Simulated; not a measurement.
Consider the substitution at a C–N bond: `CNC(C)=S` + `C=N` → `C=NC(C)=S` + CH₃NH₂.

Calculated with an electronic-structure code (gas phase, PBE0-D4/def2-TZVP geometries, no zero-point term in ΔE). CCSD(T)/CBS adds triple-zeta CCSD(T) − MP2 to the extrapolated MP2 energy (def2 sets, frozen cores). This one scheme is used for every species. DFT in def2-TZVPP. B3LYP here is the variant with VWN-RPA as its local correlation; programs differ in this.

(1) Is it downhill or uphill in electronic energy at CCSD(T)/CBS, and by how much? (Estimate.)

(2) What do these levels give: PBE-D4, B3LYP-D4, B2PLYP, PBE, PBE0, B3LYP, MP2/def2-TZVPP, SCS-MP2/def2-TZVPP, CCSD/def2-TZVPP, CCSD(T)/def2-TZVPP, HF/def2-QZVPP, HF/CBS(def2)? (Estimate.)

Largest T1 diagnostic among the species: 0.017.

Results:

(1) The calculation gave: Uphill: ΔE = +39.3 kJ/mol.

(2) The calculation gave: PBE-D4 39.2, B3LYP-D4 40.1, B2PLYP 38.9, PBE 38.0, PBE0 41.7, B3LYP 38.3, MP2/def2-TZVPP 38.3, SCS-MP2/def2-TZVPP 37.6, CCSD/def2-TZVPP 40.6, CCSD(T)/def2-TZVPP 39.3, HF/def2-QZVPP 43.6, HF/CBS(def2) 43.6 kJ/mol.

From PBE to PBE0 (25 % exact exchange), in def2-TZVPP and without D4, ΔE moves by +3.7 kJ/mol. In def2-TZVPP, CCSD(T) changes the Hartree–Fock value by −4.6 kJ/mol (the triples alone add −1.3 kJ/mol) and MP2 changes it by −5.7 kJ/mol.

Wall times of runs on species here (5 to 12 atoms): PBE-D4/def2-TZVPP single point (4 runs), 1.1 to 2.6 s each; CCSD(T)/def2-TZVPP single point (4 runs), 2.5 s to 3.3 min each. They ran on 2 to 4 threads of Arm Neoverse V1 (where recorded). Some hosts were shared, so the times are rough. The program was a development build.
